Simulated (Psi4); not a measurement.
# C2H4F− (SMILES C[CH-]F) at CCSD(T)/6-31G(d) (density fitting with cc-pvqz-jkfit, spherical functions, sweep point 5), part 2 of 2

Psi4 1.11. Earlier steps stand in the parts before.

## 3. Doublet neutral C2H4F, same level

Contents of c2h4f.inp:

```
memory 1.6 GB

molecule system {
  0 2
  C     -0.93171057     0.68084943    -0.17357134
  C      1.83118241    -0.08934625     0.24328334
  F      1.69701185    -2.11443346     2.25489680
  H     -2.28940320    -0.86377491    -0.60803828
  H     -0.99669825     2.01681021    -1.75833347
  H     -1.66411172     1.66089919     1.50072600
  H      2.35374837    -1.29100420    -1.45896305
  units au
  symmetry c1
}

set {
  basis 6-31G*
  reference uhf
  puream true
  scf_type df
  num_frozen_docc 3
  df_basis_scf cc-pvqz-jkfit
  maxiter 150
}

energy_value = energy('ccsd(t)')
```

Started as:

```sh
$ psi4 -n 1 c2h4f.inp c2h4f.out
```

c2h4f.out:

```text
Psi4 1.11 release

   => Loading Basis Set <=

    Name: 6-31G*
    Role: ORBITAL
    Keyword: BASIS

         ---------------------------------------------------------
                                   SCF
                              UHF Reference
                        1 Threads,   1525 MiB Core
         ---------------------------------------------------------

  ==> Geometry <==

    Molecular point group: c1
    Full point group: C1

    Geometry (in Bohr), charge = 0, multiplicity = 2:

       Center              X                  Y                   Z               Mass
    ------------   -----------------  -----------------  -----------------  -----------------
         C           -1.791112019055     1.351446344245    -1.052445342280    12.000000000000
         C            0.971780960945     0.581250664245    -0.635590662280    12.000000000000
         F            0.837610400945    -1.443836545755     1.376022797720    18.998403162730
         H           -3.148804649055    -0.193177995755    -1.486912282280     1.007825032230
         H           -1.856099699055     2.687407124245    -2.637207472280     1.007825032230
         H           -2.523513169055     2.331496104245     0.621851997720     1.007825032230
         H            1.494346920945    -0.620407285755    -2.337837052280     1.007825032230

  Running in c1 symmetry.

  Rotational constants: A =      1.27032  B =      0.30883  C =      0.26842 [cm^-1]
  Rotational constants: A =  38083.09130  B =   9258.45604  C =   8046.93367 [MHz]
  Nuclear repulsion =   69.247302834738335

  Charge       = 0
  Multiplicity = 2
  Electrons    = 25
  Nalpha       = 13
  Nbeta        = 12

  ==> Algorithm <==

  SCF Algorithm Type is DF.
  DIIS enabled.
  MOM disabled.
  Fractional occupation disabled.
  Guess Type is SAD.
  Energy threshold   = 1.00e-08
  Density threshold  = 1.00e-08
  Integral threshold = 1.00e-12

  ==> Primary Basis <==

  Basis Set: 6-31G*
    Blend: 6-31G*
    Number of shells: 26
    Number of basis functions: 50
    Number of Cartesian functions: 53
    Spherical Harmonics?: true
    Max angular momentum: 2

   => Loading Basis Set <=

    Name: CC-PVQZ-JKFIT
    Role: JKFIT
    Keyword: DF_BASIS_SCF

  ==> Integral Setup <==

  DFHelper Memory: AOs need 0.012 GiB; user supplied 1.118 GiB.
  SCF_SUBTYPE=INCORE selected. In-core MEM_DF algorithm will be used.
  Using in-core AOs.

  ==> MemDFJK: Density-Fitted J/K Matrices <==

    J tasked:                   Yes
    K tasked:                   Yes
    wK tasked:                   No
    Memory [MiB]:              1144
    Algorithm:                 Core
    Schwarz Cutoff:           1E-12
    Mask sparsity (%):       0.0800
    Fitting Condition:        1E-10

   => Auxiliary Basis Set <=

  Basis Set: CC-PVQZ-JKFIT
    Blend: CC-PVQZ-JKFIT
    Number of shells: 136
    Number of basis functions: 522
    Number of Cartesian functions: 690
    Spherical Harmonics?: true
    Max angular momentum: 5

  Minimum eigenvalue in the overlap matrix is 8.6027687299E-03.
  Reciprocal condition number of the overlap matrix is 1.8782697640E-03.
    Using symmetric orthogonalization.

  ==> Pre-Iterations <==

  SCF Guess: Superposition of Atomic Densities via on-the-fly atomic UHF (no occupation information).

   -------------------------
    Irrep   Nso     Nmo
   -------------------------
     A         50      50
   -------------------------
    Total      50      50
   -------------------------

  ==> Iterations <==

                           Total Energy        Delta E     RMS |[F,P]|

   @DF-UHF iter SAD:  -176.33323482161160   -1.76333e+02   0.00000e+00
   @DF-UHF iter   1:  -177.33125096157082   -9.98016e-01   6.99143e-03 DIIS/ADIIS
   @DF-UHF iter   2:  -177.38929206731740   -5.80411e-02   3.72330e-03 DIIS/ADIIS
   @DF-UHF iter   3:  -177.40295304142876   -1.36610e-02   9.35804e-04 DIIS/ADIIS
   @DF-UHF iter   4:  -177.40494099355797   -1.98795e-03   3.10272e-04 DIIS/ADIIS
   @DF-UHF iter   5:  -177.40523742556670   -2.96432e-04   1.35000e-04 DIIS/ADIIS
   @DF-UHF iter   6:  -177.40533029745760   -9.28719e-05   6.42674e-05 DIIS
   @DF-UHF iter   7:  -177.40535685993078   -2.65625e-05   2.94073e-05 DIIS
   @DF-UHF iter   8:  -177.40536276483530   -5.90490e-06   1.25243e-05 DIIS
   @DF-UHF iter   9:  -177.40536374389063   -9.79055e-07   5.98043e-06 DIIS
   @DF-UHF iter  10:  -177.40536396927644   -2.25386e-07   2.93088e-06 DIIS
   @DF-UHF iter  11:  -177.40536403025126   -6.09748e-08   1.34036e-06 DIIS
   @DF-UHF iter  12:  -177.40536404284424   -1.25930e-08   5.95769e-07 DIIS
   @DF-UHF iter  13:  -177.40536404529666   -2.45242e-09   1.69535e-07 DIIS
   @DF-UHF iter  14:  -177.40536404545244   -1.55779e-10   5.16712e-08 DIIS
   @DF-UHF iter  15:  -177.40536404546157   -9.12337e-12   2.62975e-08 DIIS
   @DF-UHF iter  16:  -177.40536404546339   -1.81899e-12   9.11651e-09 DIIS
  Energy and wave function converged.

  ==> Post-Iterations <==

   @Spin Contamination Metric:   6.611019575E-03
   @S^2 Expected:                7.500000000E-01
   @S^2 Observed:                7.566110196E-01
   @S   Expected:                5.000000000E-01
   @S   Observed:                5.000000000E-01

    Orbital Energies [Eh]
    ---------------------

    Alpha Occupied:

       1A    -26.254168     2A    -11.358259     3A    -11.241569
       4A     -1.530186     5A     -1.038699     6A     -0.849093
       7A     -0.669803     8A     -0.644407     9A     -0.620381
      10A     -0.576295    11A     -0.541454    12A     -0.507926
      13A     -0.448961

    Alpha Virtual:

[... 22 lines left out ...]
    Final Occupation by Irrep:
[... 6 lines left out ...]
  @DF-UHF Final Energy:  -177.40536404546339
[... 3 lines left out ...]
    Nuclear Repulsion Energy =             69.2473028347383348
    One-Electron Energy =                -381.4116369931654731
    Two-Electron Energy =                 134.7589701129637660
    Total Energy =                       -177.4053640454633864
[... 23 lines left out ...]
 Dipole X            :          3.1359393           -3.4115633           -0.2756240
 Dipole Y            :         -2.2692141            2.8069711            0.5377570
 Dipole Z            :          2.8085081           -3.5841157           -0.7756076
[... 20 lines left out ...]
 OEINTS: Overlap, kinetic, potential, dipole, and quadrupole integrals
[... 85 lines left out ...]
	Frozen core energy     =   -169.28306117487156
[... 7 lines left out ...]
	Size of irrep 0 of <Ab|Cd> integrals:      1.977 (MW) /     15.815 (MB)
	Total:                                     1.977 (MW) /     15.815 (MB)

	Size of irrep 0 of <IA|BC> integrals:      0.507 (MW) /      4.052 (MB)
	Total:                                     0.507 (MW) /      4.052 (MB)

	Size of irrep 0 of <ia|bc> integrals:      0.494 (MW) /      3.951 (MB)
	Total:                                     0.494 (MW) /      3.951 (MB)

	Size of irrep 0 of <Ia|Bc> integrals:      0.534 (MW) /      4.274 (MB)
	Total:                                     0.534 (MW) /      4.274 (MB)

	Size of irrep 0 of <iA|bC> integrals:      0.468 (MW) /      3.746 (MB)
	Total:                                     0.468 (MW) /      3.746 (MB)

	Size of irrep 0 of tIjAb amplitudes:       0.127 (MW) /      1.012 (MB)
	Total:                                     0.127 (MW) /      1.012 (MB)

	Nuclear Rep. energy          =     69.24730283473833
	SCF energy                   =   -177.40536404546339
	One-electron energy          =   -140.52257434680357
	Two-electron (AA) energy     =     15.12423480159512
	Two-electron (BB) energy     =     12.23055915841812
	Two-electron (AB) energy     =     35.79816582155183
	Two-electron energy          =     63.15295978156507
	Reference energy             =   -177.40537290537173

	total time  =          1 seconds =       0.02 minutes
            **************************
            *                        *
            *        CCENERGY        *
            *                        *
            **************************

    Nuclear Rep. energy (wfn)     =   69.247302834738335
    SCF energy          (wfn)     = -177.405364045463386
    Reference energy    (file100) = -177.405372905371735

    Input parameters:
    -----------------
    Wave function   =     CCSD_T
    Reference wfn   =     UHF
    Brueckner       =     No
    Memory (Mbytes) =     1600.0
    Maxiter         =    150
    R_Convergence   =     1.0e-07
    E_Convergence   =     1.0e-06
    Restart         =     Yes
    DIIS            =     Yes
    AO Basis        =     NONE
    ABCD            =     NEW
    Cache Level     =     2
    Cache Type      =     LRU
    Print Level     =     1
    Num. of threads =     1
    # Amps to Print =     10
    Print MP2 Amps? =     No
    Analyze T2 Amps =     No
    Print Pair Ener =     No
    Local CC        =     No
    SCS-MP2         =     False
    SCSN-MP2        =     False
    SCS-CCSD        =     False

MP2 correlation energy -0.4103658218255844
                Solving CC Amplitude Equations
                ------------------------------
  Iter             Energy              RMS        T1Diag      D1Diag    New D1Diag    D2Diag
  ----     ---------------------    ---------   ----------  ----------  ----------   --------
     0        -0.410365821825584    0.000e+00    0.000000    0.000000    0.000000    0.000000
     1        -0.424364806667845    8.960e-02    0.016604    0.000000    0.000000    0.000000
     2        -0.436598741046850    2.762e-02    0.016677    0.000000    0.000000    0.000000
[... 16 lines of this table left out ...]
    19        -0.440709161677142    4.175e-08    0.023860    0.000000    0.000000    0.000000

    Iterations converged.

    Largest TIA Amplitudes:
              5   1         0.0196413662
              8   5         0.0101115275
              3   1        -0.0091932734
              5   4        -0.0077094680
              5   8        -0.0071995210
              6   3        -0.0070792382
              9   1         0.0070737821
              4   2         0.0067993747
              7  14        -0.0066269442
              3  12         0.0060557734

    Largest Tia Amplitudes:
              5   0        -0.0710204142
              7   0        -0.0188650892
              6   0        -0.0179812245
              4   0         0.0150021805
              4   5        -0.0149799199
              4   2         0.0135261150
              3   2        -0.0134657689
              5   4         0.0127039121
              5  11         0.0121609837
              8   0         0.0106314225

    Largest TIJAB Amplitudes:
      9   8  11   6         0.0087423666
      9   8   6   5        -0.0083866359
      7   6  10   3         0.0082141897
      9   5  18   1         0.0073522159
      8   7   5   1         0.0066924766
      9   8   7   6        -0.0066066830
      9   5   8   6         0.0062442484
      7   6   9   4        -0.0061559603
      9   8   7   5        -0.0061194324
      9   7  18   1        -0.0060479701

    Largest Tijab Amplitudes:
      5   4   2   0        -0.0107142450
      5   4   5   0         0.0103175647
      7   6  10   4        -0.0093358691
      5   4  20  19        -0.0083875651
      8   6   6   0         0.0083624449
      7   5   2   0        -0.0079714250
      7   6   5   0         0.0069863355
      7   5   5   0         0.0066769058
      5   3   2   0         0.0064864273
      8   4   7   2        -0.0064225266

    Largest TIjAb Amplitudes:
      5   4   1   2        -0.0241654520
      8   8   5   6        -0.0232618314
      5   5   1   0         0.0228220460
      7   7   1   2        -0.0201414980
      7   7  14  15        -0.0196171860
      7   7   2   3        -0.0178933780
      5   4   1   5         0.0174902031
      6   6   3   4         0.0172335342
      7   7   4   5        -0.0148378635
      7   4   1   5        -0.0143340560

    SCF energy       (wfn)                    = -177.405364045463386
    Reference energy (file100)                = -177.405372905371735

    Opposite-spin MP2 correlation energy      =   -0.307219925922976
    Same-spin MP2 correlation energy          =   -0.103145895902608
    Singles MP2 correlation energy            =   -0.000000000000000
    MP2 correlation energy                    =   -0.410365821825584
      * MP2 total energy                      = -177.815738727197328

    Opposite-spin CCSD correlation energy     =   -0.346420299416447
    Same-spin CCSD correlation energy         =   -0.094288862260696
    Singles CCSD correlation energy           =    0.000000000000000
    CCSD correlation energy                   =   -0.440709161677142
      * CCSD total energy                     = -177.846082067048883

            **************************
            *                        *
            *        CCTRIPLES       *
            *                        *
            **************************

    Wave function   =    CCSD_T
    Reference wfn   =      UHF

    Nuclear Rep. energy (wfn)                =   69.247302834738335
    SCF energy          (wfn)                = -177.405364045463386
    Reference energy    (file100)            = -177.405372905371735
    CCSD energy         (file100)            =   -0.440709161677142
    Total CCSD energy   (file100)            = -177.846082067048883

    Number of ijk index combinations:
    Spin Case AAA:                                 120
    Spin Case BBB:                                  84
    Spin Case AAB:                                 405
    Spin Case ABB:                                 360
    AAA (T) energy                             =   -0.000240644088624
    BBB (T) energy                             =   -0.000217903386534
    AAB (T) energy                             =   -0.005533691923810
    ABB (T) energy                             =   -0.004940865436829
    (T) energy                                   =   -0.010933104835797
      * CCSD(T) total energy                     = -177.857015171884683

    Psi4 run time: 0:00:17.64
```

It took 20 s on 1 thread of Intel Xeon Platinum 8488C (Sapphire Rapids), shared host; peak memory 0.23 GiB.

## 4. What came out

The summary covers parts 1 to 2.

Level: CCSD(T)/6-31G* (density fitting with cc-pvqz-jkfit, spherical functions, sweep point 5), 3 core orbitals frozen.

| quantity | value |
| --- | --- |
| singlet C2H4F−: total energy | -177.84177 Eh |
| singlet C2H4F−: HOMO energy (Hartree–Fock orbitals) | -0.80 eV |
| singlet C2H4F−: LUMO energy (Hartree–Fock orbitals) | 12.27 eV |
| singlet C2H4F−: HOMO–LUMO gap (to an unbound level, set by the basis) | 13.07 eV |
| singlet C2H4F−: correlation energy (3 core orbitals frozen) | -472.3 mEh |
| singlet C2H4F−: (T) correction | -10.98 mEh |
| singlet C2H4F−: T1 diagnostic | 0.011 |
| doublet neutral C2H4F: total energy | -177.85702 Eh |
| doublet neutral C2H4F: HOMO energy (Hartree–Fock orbitals) (highest over α and β) | -12.22 eV |
| doublet neutral C2H4F: LUMO energy (Hartree–Fock orbitals) (lowest over α and β) | 2.56 eV |
| doublet neutral C2H4F: correlation energy (3 core orbitals frozen) | -451.6 mEh |
| doublet neutral C2H4F: (T) correction | -10.93 mEh |
| doublet neutral C2H4F: ⟨S²⟩ of the reference determinant | 0.757 |
| doublet neutral C2H4F: T1 diagnostic | 0.024 |
| vertical detachment energy (to the doublet neutral) | -0.415 eV |

What this shows: The species is unbound against losing an electron at this level, by 0.41 eV (−40.0 kJ/mol); missing correlation or diffuse functions can give that sign where the real anion is bound. The triples (singlet C2H4F−) make up 2.3 % of the correlation energy. The triples (doublet neutral C2H4F) make up 2.4 % of the correlation energy.
